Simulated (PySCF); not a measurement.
## Telling isomers of C4H5F apart by NMR

No solvent model, averaged over atoms made equivalent by symmetry, fast rotation or ring inversion, single conformer, non-relativistic. PBE0/pcSseg-1 with gauge-including orbitals; spin–spin couplings from B3LYP/pcJ-1 (spin–dipole term left out of most H,H and C,H couplings); GFN2-xTB geometry; PySCF.

Scale: 1H, 13C against TMS (reference shieldings calculated alike). Multiplet labels drop J under 1 Hz and among equivalent protons, and merge close values. Unscaled 3J(H,H) run several per cent high. Splittings of carbon signals by F and P are missing where no couplings were computed. Where no couplings were computed, multiplicities follow the n + 1 count of equivalent neighbours, and m marks all less simple cases (inequivalent or close neighbours, rings, F or P nearby). One-bond C–F couplings are unscaled and too large by tens of Hz. Shifts are as computed. Against solution values, carbons near 30 ppm lie about +3 ppm off and those near 130 ppm about +5 ppm. Of 1211 compounds with measured shifts, 218 miss one by over three times the rms of a fit or turn the order of signals round; such compounds aren't used in these exercises.

(1) Tabulate the signals of `FC=C1CC1`, `C=C=CCF`, `F[C@H]1C=CC1` and their relative energies.

(2) What is the quickest way to tell C=C=CCF from F[C@H]1C=CC1?

(3) What is the quickest way to tell FC=C1CC1 from F[C@H]1C=CC1?

(4) What is the quickest way to tell FC=C1CC1 from C=C=CCF?

## Answers

(1) 
| SMILES | carbon types | δC | δH | E rel. (kcal/mol) |
| --- | --- | --- | --- | --- |
| FC=C1CC1 | 1×C 1×CH 2×CH2 | 151.1, 105.3, 6.1, 5.1 | 7.38 (m, 1H), 1.31 (m, 2H), 1.28 (m, 2H) | 7.6 |
| C=C=CCF | 1×C 1×CH 2×CH2 | 221.0, 93.8, 85.8, 79.7 | 5.72 (m, 1H), 5.27 (m, 2H), 5.06 (m, 2H) | 7.0 |
| F[C@H]1C=CC1 | 3×CH 1×CH2 | 149.6, 147.4, 90.5, 42.5 | 6.63 (ddq, 1H), 6.43 (ddd, 1H), 5.54 (m, 1H), 2.91 (m, 1H), 2.83 (m, 1H) | 0.0 |

Energies are electronic energies at PBE0/pcSseg-1 on these geometries, without zero-point or thermal terms, each for the one conformer computed, which needn't be the lowest.

(2) Both give the same number of carbon signals, but DEPT or the intensities differ. The first has a central carbon of an allene (C) at 221.0 ppm, the second an alkene CH at 149.6 ppm. In the proton spectra the most deshielded non-exchanging signals are 5.72 (m, 1H) and 6.63 (ddq, J = 5.4, 3.4, 1.5 Hz, 1H).

(3) Both give the same number of carbon signals, but DEPT or the intensities differ. The first has a fully substituted alkene carbon (C) at 105.3 ppm, the second an allylic sp3 CH bonded to F at 90.5 ppm. Their most deshielded carbons lie at 151.1 and 149.6 ppm. In the proton spectra the most deshielded non-exchanging signals are 7.38 (m, 1H) and 6.63 (ddq, J = 5.4, 3.4, 1.5 Hz, 1H).

(4) Both give the same number of carbon signals, with the same numbers of each carbon type, so the positions decide. The first has a fully substituted alkene carbon (C) at 105.3 ppm, the second a central carbon of an allene (C) at 221.0 ppm. Their most deshielded carbons lie at 151.1 and 221.0 ppm. In the proton spectra the most deshielded non-exchanging signals are 7.38 (m, 1H) and 5.72 (m, 1H).

Wall-clock times with 10 atoms in the input: PBE0/pcSseg-1 NMR shielding (3 runs), 6.4 to 16 s each; B3LYP/pcJ-1 indirect spin-spin coupling (2 runs), 16 to 26 s each. They ran on one thread of Arm Neoverse N1 or Arm Neoverse V1 (where recorded). Each time covers all that its run computed. Some hosts were shared, so the times are rough.
